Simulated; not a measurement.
Born–Oppenheimer molecular dynamics of C$_{4}$H$_{5}$ClO (11 atoms, charge 0, multiplicity 1). It starts from a relaxed structure.

These are results of an electronic-structure code, RKS r2SCAN/STO-3G, not measurements.

| Item | Value |
| --- | --- |
| ensemble | NVE (velocity Verlet) |
| time step | 0.5 fs |
| steps asked | 283 |
| starting velocities drawn for | 300 K |
| masses | H 2.014 u |
| seed | 427528 |

First frame:

```xyz
11
Properties=species:S:1:pos:R:3
C 0.374 -1.302 0.401
C -0.128 -0.056 -0.338
C -1.052 -0.154 -1.306
O -1.835 -0.252 -2.236
C 0.302 1.302 0.145
Cl -0.560 1.813 1.746
H -0.042 -2.220 -0.038
H 0.079 -1.254 1.464
H 1.474 -1.356 0.352
H 1.376 1.312 0.406
H 0.077 2.107 -0.575
```

Q: What does the run give?

A: The run went to its last step.

```
steps done                                               : 283
time covered                                             : 141.5 fs
mean temperature over the second half                    : 158 K
spread of the potential energy over the second half      : 3.2 meV per atom
mean potential energy of the second half above the start : 15.1 meV per atom
```

The conserved energy stayed within 0.051 meV per atom of its start (net change 0.03 meV per atom), so the integration is sound. Over the second half the temperature averaged 0.53 of the 300 K drawn at the start: a run that starts near a minimum puts about half its kinetic energy into the potential. A run of 0.14 ps of so small a system gives no equilibrium averages. Limits of this set-up: minimal basis.

Q: What happens to the structure?

A: The same pairs are bonded in the first frame and the last. Pairs count as bonded within 1.25 times the sum of covalent radii (0.12 Å more for H–H). This is one draw of velocities; another would differ in detail.

Q: How do temperature and energy run in time?

A: 
```tsv
time (fs)	T (K)	potential energy less start (eV)	conserved less start (meV/atom)
0	300	0.000	0.00
7	149	0.176	0.04
14	178	0.142	0.01
21	102	0.231	0.04
28	161	0.162	0.02
35	165	0.157	0.03
42	217	0.097	0.02
49	84	0.252	0.05
56	111	0.220	0.03
63	73	0.265	0.05
70	168	0.153	0.03
77	168	0.154	0.04
84	163	0.160	0.04
91	118	0.212	0.04
98	125	0.204	0.04
105	163	0.160	0.04
112	204	0.113	0.03
119	179	0.141	0.04
126	163	0.160	0.03
133	131	0.197	0.03
140	123	0.206	0.02
```

Time of the run: 13 min on 1 thread of Arm Neoverse V1, with other jobs on the host, peak memory 0.092 GiB.
